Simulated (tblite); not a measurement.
Species: C₄H₆Cl₂.
Atom-mapped SMILES: `[CH3:1]/[CH:2]=[C:3](/[Cl:4])[CH2:5][Cl:6]` (hydrogens: H7, H8, H9 on C1; H10 on C2; H11, H12 on C5)

Cartesian coordinates in Å at the GFN2-xTB level; atoms count from 1:
```
atom  x, y, z in Å
C1     1.5701   -0.2833    0.2869
C2     0.5688    0.8200    0.3155
C3    -0.7005    0.7185   -0.0593
Cl4   -1.7451    2.1031    0.0697
C5    -1.3728   -0.5044   -0.5861
Cl6   -1.6648   -1.6866    0.7375
H7     2.0271   -0.3805    1.2703
H8     2.3629   -0.0414   -0.4205
H9     1.1268   -1.2352    0.0158
H10    0.9310    1.7714    0.6794
H11   -0.7556   -1.0147   -1.3250
H12   -2.3467   -0.2678   -1.0103
```

Calculated harmonic vibrations of the isolated species, GFN2-xTB (tblite), most abundant isotopes, no scaling. Errors from tens to a few hundred cm⁻¹ against measured bands are possible. One conformer, not necessarily the lowest.

Harmonic wavenumbers (cm⁻¹): 37.0, 61.9, 151.3, 225.6, 263.3, 320.5, 423.1, 485.9, 697.9, 700.4, 843.7, 894.1, 1000.5, 1020.0, 1026.5, 1134.7, 1145.5, 1219.7, 1293.0, 1396.0, 1419.4, 1464.3, 1477.9, 1697.0, 2979.9, 3003.2, 3007.2, 3024.6, 3069.8, 3083.6.

A = 2579, B = 1688, C = 1108 MHz; mass 123.985 u (most abundant isotopes); point group C1, symmetry number 1.

Task: Zero-point energy?

Result: Half the sum of the wavenumbers: 19284 cm⁻¹ = 55.13 kcal/mol.

Task: Give the ideal-gas entropy at 200 K and 1 bar in the rigid-rotor, harmonic-oscillator model (classical rotation).

Result: Translation 38.40, rotation 27.40, vibration 14.03: S = 79.8 cal/(mol K).

Task: And Cp and H(200 K) − H(0)?

Result: Cp = 21.15 cal/(mol K), of which vibrations give 13.20 (their classical limit is 30 R = 59.6); H(200 K) − H(0) = 3.01 kcal/mol without the zero-point energy, 1.42 from vibrations.

Task: What must be added to the electronic energy to get the Gibbs energy at 200 K and 1 bar?

Result: ZPE + [H(200 K) − H(0)] − T·S = 55.13 + 3.01 − 15.97 = 42.17 kcal/mol.

Task: How do the functions run with temperature in this model?

Result: 
```
 T (K)  S (cal/(mol K))  Cp (cal/(mol K))  H − H(0) (kcal/mol)  G − H(0) (kcal/mol)  ln q(vib)
   150             74.2              18.4                 2.03                -9.10       2.56
   250             84.9              24.0                 4.14               -17.07       4.36
298.15             89.3              26.8                 5.36               -21.26       5.18
   400             98.0              32.5                 8.38               -30.81       6.88
   600            112.9              41.3                15.82               -51.94      10.06
   900            131.4              49.8                29.60               -88.70      14.47
```

q(vib) and H(0) count from the zero-point level.

Task: Blend soft modes into free rotors: weight 1/[1 + (100 cm⁻¹/ν̃)⁴] for the oscillator and the rest for a rotor with moment μB/(μ + B), μ = h/(8π²ν), B = 10⁻⁴⁴ kg m². What vibrational entropy results?

Result: 12.34 cal/(mol K) in place of 14.03, which changes −T·S at 200 K by +0.34 kcal/mol.

Hindered rotation and anharmonicity are outside this model. Other conformers, if any are populated, would add a mixing term that is left out. The structure is chiral; the term R ln 2 for an equal mix with its mirror image is left out.
